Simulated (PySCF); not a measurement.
Species: trifluoroethylene, C2HF3.
Cartesian coordinates in Å at the PBE0-D3(BJ)/def2-SVP level; atoms count from 1:
```xyz
6
C2HF3 angstrom
F      0.9911    1.4613    0.1465
C      0.6715    0.1754    0.0669
C     -0.5935   -0.2139   -0.0617
F     -1.6220    0.5892   -0.1230
F     -0.9423   -1.4743   -0.1414
H      1.4951   -0.5376    0.1127
```

The calculation used core-valence-separated Tamm–Dancoff BHandHLYP/aug-pcX-1 (pcseg-1 on H) in PySCF, non-relativistic, gas phase, PBE0-D3(BJ)/def2-SVP geometry. The energies are unshifted.

Give energies, oscillator strengths and core holes at the C K edge.

```tsv
E (eV)	f	core hole on	main final orbital	polarisation
285.57	0.0626	C2	LUMO+2 (58 %)	out of plane
287.14	0.0413	C2	LUMO (32 %)	in plane
287.32	0.0800	C3	LUMO+2 (74 %)	out of plane
288.61	0.0135	C2	LUMO+3 (43 %)	in plane
289.39	0.0089	C2	LUMO+1 (45 %)	in plane
289.77	0.0556	C3	spread	in plane
289.98	0.0073	C2	LUMO+4 (50 %)	out of plane
290.45	0.0213	C3	LUMO (31 %)	in plane
290.59	0.0062	C2	LUMO+1 (37 %)	in plane
291.08	0.0055	C2	LUMO+5 (37 %)	in plane
291.41	0.0013	C2	LUMO+6 (85 %)	in plane
```

The first line with a tenth or more of the strongest one's intensity is at 285.57 eV (f = 0.063), with the hole on C2 (vinylic C–F carbon), polarised out of plane: a 1s→π* resonance. The strongest listed is at 287.32 eV (f = 0.080; C3, 1s→π*).

Give energies, oscillator strengths and core holes at the F K edge.

```
E (eV)       f  core hole on  main final orbital  polarisation
685.86  0.0285            F1       LUMO+8 (30 %)      in plane
686.80  0.0100            F1       LUMO+2 (81 %)  out of plane
686.92  0.0235            F4         LUMO (43 %)      in plane
687.00  0.0244            F5       LUMO+1 (32 %)      in plane
687.19  0.0124            F4       LUMO+2 (74 %)  out of plane
687.33  0.0104            F5       LUMO+2 (74 %)  out of plane
687.81  0.0105            F1         LUMO (75 %)      in plane
688.39  0.0127            F5         LUMO (63 %)      in plane
688.59  0.0018            F1       LUMO+1 (55 %)      in plane
688.62  0.0114            F4       LUMO+1 (74 %)      in plane
688.87  0.0076            F1              spread      in plane
689.04  0.0128            F5       LUMO+3 (72 %)      in plane
689.09  0.0004            F1       LUMO+4 (70 %)             –
689.20  0.0134            F4       LUMO+3 (66 %)      in plane
689.41  0.0063            F5       LUMO+1 (45 %)      in plane
```

The first line with a tenth or more of the strongest one's intensity is at 685.86 eV (f = 0.028), with the hole on F1 (vinyl fluorine), polarised in plane. It is also the strongest listed.

Roots within 0.03 eV whose holes lie on the same, on equivalent or on shared atoms are summed into one line, and the highest roots are left out, as the search may have cut off their partners. Final orbitals are the ground state's empty Kohn–Sham orbitals. A dash: too weak, shared between unlike atoms, or no plane or axis to refer to.

What length of transition dipole belongs to the line at 287.32 eV?

From f = (2/3) ΔE |μ|² in atomic units, with ΔE = 10.559 Eh and f = 0.0800: |μ| = 0.107 au = 0.27 D.

Only the lowest roots of each edge were sought.

Time and hardware: the PySCF run behind this (6 atoms in its input) took 5.7 s of wall time on one thread (processor not recorded).
